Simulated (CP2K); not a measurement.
# C3H3O (SMILES C=C[C]=O): PM6

What is the energy difference between two shapes of C3H3O at PM6? 

The calculation is run with CP2K 2026.2.

4 further runs of the same task are left out: 1 that didn't finish, 3 set aside as unsound or not needed.

## 1. The system as given

C3H3O has 7 atoms, charge 0, and is taken as a doublet. As SMILES, `C=C[C]=O`. Geometry: relaxed at GFN2-xTB.

Bond lengths: C1–C2 1.388 Å, C2–C3 1.328 Å, C3–O4 1.168 Å, C1–H5 1.071 Å, C1–H6 1.072 Å, C2–H7 1.084 Å. Angles: C1–C2–C3 127.1°, C2–C3–O4 178.1°, C1–C2–H7 118.9°, C3–C2–H7 113.9°, C2–C1–H5 120.0°, C2–C1–H6 121.2°, H5–C1–H6 118.8°.

## 2. Energy and forces at PM6

Contents of calc.inp:

```
&GLOBAL
 PROJECT calc
 RUN_TYPE ENERGY_FORCE
 PRINT_LEVEL MEDIUM
&END GLOBAL

&FORCE_EVAL
 METHOD QUICKSTEP
 &DFT
  MULTIPLICITY 2
  UKS T
  &QS
   METHOD PM6
   EPS_DEFAULT 1.0E-10
   &SE
    &COULOMB
     CUTOFF [angstrom] 50
     RC_RANGE [angstrom] 0
    &END COULOMB
    &EXCHANGE
     CUTOFF [angstrom] 50
     RC_RANGE [angstrom] 0
    &END EXCHANGE
   &END SE
  &END QS
  &POISSON
   PERIODIC NONE
   POISSON_SOLVER ANALYTIC
  &END POISSON
  &SCF
   SCF_GUESS ATOMIC
   EPS_SCF 1.0E-07
   MAX_SCF 100
   ADDED_MOS 2
   &DIAGONALIZATION
    ALGORITHM STANDARD
   &END DIAGONALIZATION
   &MIXING
    METHOD DIRECT_P_MIXING
    ALPHA 0.4
   &END MIXING
  &END SCF
  &PRINT
   &MOMENTS
    PERIODIC F
    REFERENCE COM
    MAX_MOMENT 1
   &END MOMENTS
   &MO ON
    ENERGIES T
    OCCUPATION_NUMBERS T
    NDIGITS 6
    &EACH
     QS_SCF 0
    &END EACH
    ADD_LAST NUMERIC
   &END MO
   &HIRSHFELD OFF
   &END HIRSHFELD
  &END PRINT
 &END DFT
 &SUBSYS
  &CELL
   ABC 12.9 14 11.9
   PERIODIC NONE
  &END CELL
  &COORD
   C     -0.611330     0.867290    -0.234490
   C      0.422950    -0.053720    -0.149120
   C      0.417760    -1.206140     0.510560
   O      0.445330    -2.229380     1.073380
   H     -0.481850     1.767660    -0.799530
   H     -1.548810     0.697300     0.257420
   H      1.355930     0.156990    -0.658210
  &END COORD
  &TOPOLOGY
   &CENTER_COORDINATES
   &END CENTER_COORDINATES
  &END TOPOLOGY
 &END SUBSYS
 &PRINT
  &FORCES ON
  &END FORCES
 &END PRINT
&END FORCE_EVAL
```

Command:

```sh
$ OMP_NUM_THREADS=1 cp2k.psmp -i calc.inp > calc.out 2>&1
```

Output:

```text
CP2K| version string:                                       CP2K version 2026.2
[...]
 GLOBAL| Method name                                                        CP2K
[...]
 GLOBAL| Run type                                                   ENERGY_FORCE
[...]
                             - Atoms:                                          7
[...]
                             - Spherical basis functions:                     19
[...]
 Number of electrons:                                                         11
[...]
     1 P_Mix/Diag. 0.40E+00    0.0     0.34302146       -20.0451364446 -2.00E+01
[...]
    35 DIIS/Diag.  0.10E-06    0.0     0.00000009       -25.6506768809 -9.95E-14
  *** SCF run converged in    35 steps ***
  Core-core repulsion energy [eV]:                           1159.89629478069560
  Core Hamiltonian energy [eV]:                             -1133.83941431472999
  Two-electron integral energy [eV]:                        -1448.09459050391160
  Electronic energy [eV]:                                   -1857.88670956668579
  Total energy [eV]:                                         -697.99041478599008
  Atomic reference energy [eV]:                               698.06509717899735
  Heat of formation [kcal/mol]:                                 1.72221703259577
[...]
 SE_DIPOLE| Moment [Debye]         -0.36075783      -0.79110371       0.58963544
 SE_DIPOLE| Derivative [a.u.]       0.00000000       0.00000000       0.00000000
 ENERGY| Total FORCE_EVAL ( QS ) energy [hartree]            -25.650676880875299
 FORCES| Atomic forces [hartree/bohr]
 FORCES|   Atom     x               y               z               |f|
 FORCES|      1 -1.59578009E-03 -3.28481840E-03  2.48731682E-03   4.41851683E-03
 FORCES|      2  2.18572944E-03  1.76489779E-02 -1.05928683E-02   2.06995820E-02
 FORCES|      3 -5.51547135E-03 -3.17155359E-02  2.00073212E-02   3.79023554E-02
 FORCES|      4  6.07512520E-05  7.76926321E-03 -4.26436224E-03   8.86283966E-03
 FORCES|      5 -2.63928592E-03  1.95081226E-03 -3.34302619E-06   3.28199784E-03
 FORCES|      6 -1.78169241E-03  2.93488218E-03 -9.39253594E-04   3.55951662E-03
 FORCES|      7  9.28574908E-03  4.69641868E-03 -6.69481091E-03   1.23734384E-02
 FORCES| Sum    -9.02056208E-17 -7.77156117E-16 -5.55111512E-17
 FORCES| Total atomic force                                       7.84340597E-16
[...]
```

It took 0.5 s on 1 thread of Arm Neoverse N1, shared host; peak memory 0.14 GiB.

## 3. The distorted shape at the same level

Contents of mol.inp:

```
&FORCE_EVAL
    METHOD QUICKSTEP
    &DFT
        CHARGE 0
        MULTIPLICITY 2
        UKS T
        &QS
            METHOD PM6
            EPS_DEFAULT 1.0E-10
            &SE
                &COULOMB
                    CUTOFF [angstrom] 50
                    RC_RANGE [angstrom] 0
                &END COULOMB
                &EXCHANGE
                    CUTOFF [angstrom] 50
                    RC_RANGE [angstrom] 0
                &END EXCHANGE
            &END SE
        &END QS
        # isolated system
        &POISSON
            PERIODIC NONE
            POISSON_SOLVER ANALYTIC
        &END POISSON
        # SCF settings
        &SCF
            SCF_GUESS ATOMIC
            EPS_SCF 1.0E-07
            MAX_SCF 100
            ADDED_MOS 2
            &DIAGONALIZATION
                ALGORITHM STANDARD
            &END DIAGONALIZATION
            &MIXING
                METHOD DIRECT_P_MIXING
                ALPHA 0.4
            &END MIXING
        &END SCF
        # extra output
        &PRINT
            &MOMENTS
                PERIODIC F
                REFERENCE COM
                MAX_MOMENT 1
            &END MOMENTS
            &MO ON
                ENERGIES T
                OCCUPATION_NUMBERS T
                NDIGITS 6
                &EACH
                    QS_SCF 0
                &END EACH
                ADD_LAST NUMERIC
            &END MO
            &HIRSHFELD OFF
            &END HIRSHFELD
        &END PRINT
    &END DFT
    # atoms, cell and kinds
    &SUBSYS
        # vacuum box
        &CELL
            ABC [angstrom] 12.9 14 11.9
            PERIODIC NONE
        &END CELL
        &COORD
            C     -0.593763     0.886532    -0.252706
            C      0.431622    -0.028844    -0.109328
            C      0.427232    -1.218354     0.507324
            O      0.427356    -2.224595     1.093980
            H     -0.437596     1.778205    -0.806083
            H     -1.557345     0.688227     0.244683
            H      1.357917     0.148273    -0.648973
        &END COORD
        &TOPOLOGY
            &CENTER_COORDINATES
            &END CENTER_COORDINATES
        &END TOPOLOGY
    &END SUBSYS
    &PRINT
        &FORCES ON
        &END FORCES
    &END PRINT
&END FORCE_EVAL
&GLOBAL
    PROJECT_NAME mol
    RUN_TYPE ENERGY_FORCE
    PRINT_LEVEL MEDIUM
&END GLOBAL
```

Command:

```sh
$ OMP_NUM_THREADS=1 cp2k.psmp mol.inp > mol.out
```

Output:

```text
CP2K| version string:                                       CP2K version 2026.2
[...]
 GLOBAL| Method name                                                        CP2K
[...]
 GLOBAL| Run type                                                   ENERGY_FORCE
[...]
                             - Atoms:                                          7
[...]
                             - Spherical basis functions:                     19
[...]
 Number of electrons:                                                         11
[...]
     1 P_Mix/Diag. 0.40E+00    0.0     0.34866230       -20.0573239258 -2.01E+01
[...]
    30 DIIS/Diag.  0.93E-07    0.0     0.00000006       -25.6492425334 -4.09E-13
  *** SCF run converged in    30 steps ***
  Core-core repulsion energy [eV]:                           1157.59731368782195
  Core Hamiltonian energy [eV]:                             -1133.39237750744428
  Two-electron integral energy [eV]:                        -1444.31264077446599
  Electronic energy [eV]:                                   -1855.54869789467739
  Total energy [eV]:                                         -697.95138420685544
  Atomic reference energy [eV]:                               698.06509717899735
  Heat of formation [kcal/mol]:                                 2.62228364095000
[...]
 SE_DIPOLE| Moment [Debye]         -0.36519197      -0.75187301       0.66480988
 SE_DIPOLE| Derivative [a.u.]       0.00000000       0.00000000       0.00000000
 ENERGY| Total FORCE_EVAL ( QS ) energy [hartree]            -25.649242533422022
 FORCES| Atomic forces [hartree/bohr]
 FORCES|   Atom     x               y               z               |f|
 FORCES|      1 -1.34400902E-02 -1.20573467E-02  1.58879560E-02   2.40508374E-02
 FORCES|      2  8.38621831E-03  3.57801239E-03 -1.31789630E-02   1.60254765E-02
 FORCES|      3 -1.28991991E-02 -1.37144687E-02  1.48338645E-02   2.39691369E-02
 FORCES|      4  2.88653251E-03  2.34687396E-03 -2.48507439E-03   4.47386656E-03
 FORCES|      5 -4.25254964E-03  5.58125339E-03 -2.10996807E-03   7.32710947E-03
 FORCES|      6  8.97364312E-03  8.05794618E-03 -8.40692068E-03   1.47014653E-02
 FORCES|      7  1.03454450E-02  6.20772946E-03 -4.54089440E-03   1.28912319E-02
 FORCES| Sum    -5.68989300E-16  7.49400542E-16 -5.41233725E-16
 FORCES| Total atomic force                                       1.08548788E-15
[...]
```

Wall time 0.48 s (1 thread of Arm Neoverse N1, shared host); peak memory 0.14 GiB.

## 4. Results

At PM6:

```
                                                  quantity         value
                                 first shape: total energy  -25.65068 Eh
                                first shape: dipole moment        1.05 D
           first shape: HOMO energy (highest over α and β)      -8.27 eV
            first shape: LUMO energy (lowest over α and β)      -0.15 eV
    first shape: heat of formation at this unrelaxed shape  1.7 kcal/mol
                     first shape: largest force on an atom    1.949 eV/Å
                             distorted shape: total energy  -25.64924 Eh
                            distorted shape: dipole moment        1.07 D
       distorted shape: HOMO energy (highest over α and β)      -8.22 eV
        distorted shape: LUMO energy (lowest over α and β)      -0.13 eV
distorted shape: heat of formation at this unrelaxed shape  2.6 kcal/mol
                 distorted shape: largest force on an atom    1.237 eV/Å
                    energy change with the atoms displaced      0.039 eV
```

**Reading.** With the atoms displaced the energy rises by 0.04 eV (0.9 kcal/mol). The first shape isn't relaxed at this level, so the change isn't measured from a minimum. The largest force (first shape) is 1.95 eV/Å: the shape isn't a stationary point for this species at this level.
